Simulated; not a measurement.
The gradient vanishes at this geometry of CH2O (point group C2v).

```xyz
4

C     -0.0058     0.0006     0.0000
O      1.1860    -0.1315    -0.0007
H     -0.6936    -0.8679     0.0041
H     -0.4866     0.9988    -0.0034
```
Charge 0, spin multiplicity 1.

Task: Is this stationary point a minimum or a saddle point for B3LYP (VWN5)/def2-TZVP, unrestricted? Give the evidence from the Hessian.

Result: Minimum. Modes (cm⁻¹): 1202, 1266, 1534, 1818, 2878, 2934. No other multiplicity that converged ends lower. At this point <S²> = 0.00.
